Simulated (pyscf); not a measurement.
HO–Si(OH)(OH)–CH(F)–F + water (H₂O) → orthosilicic acid (HO–Si(OH)(OH)–OH) + F–CH₂–F, a four-centre exchange (singlet surface; C–Si, H–O broken, O–Si, C–H formed). Optimised with ωB97X-D3(BJ)/def2-SVP in PySCF. Energies in kJ/mol from the separated reactants.

Small-basis levels: PySCF, no dispersion term, spherical d functions. 

Quick BP86/6-31G* single points give ΔE‡ = 122.2 kJ/mol and ΔE = -139.8 kJ/mol. What does ωB97M-D3(BJ)/def2-TZVP give, and how far is the quick result from it?

ωB97M-D3(BJ)/def2-TZVP gives ΔE‡ = 140.8 kJ/mol and ΔE = -146.0 kJ/mol. BP86/6-31G* lies 18.5 kJ/mol under it in the barrier and 6.2 kJ/mol over it in the reaction energy, so on this step it does not hold to within 12.6 kJ/mol. ωB97M-D3(BJ)/def2-TZVP has limits of its own. On the reactant side the descent ends in an adduct with a O–Si contact (not fully relaxed), 2.0 kJ/mol under the separated species and 148.5 kJ/mol under the saddle at ωB97X-D3(BJ)/def2-TZVP. On the product side the descent ends in a complex (not fully relaxed), 21.0 kJ/mol under the separated species and 309.8 kJ/mol under the saddle at ωB97X-D3(BJ)/def2-TZVP. What is counted as formed (O–Si) is already present as a longer contact in the reactant adduct; forming that adduct is a step of its own. One saddle was located; it need not be the lowest between these sides.
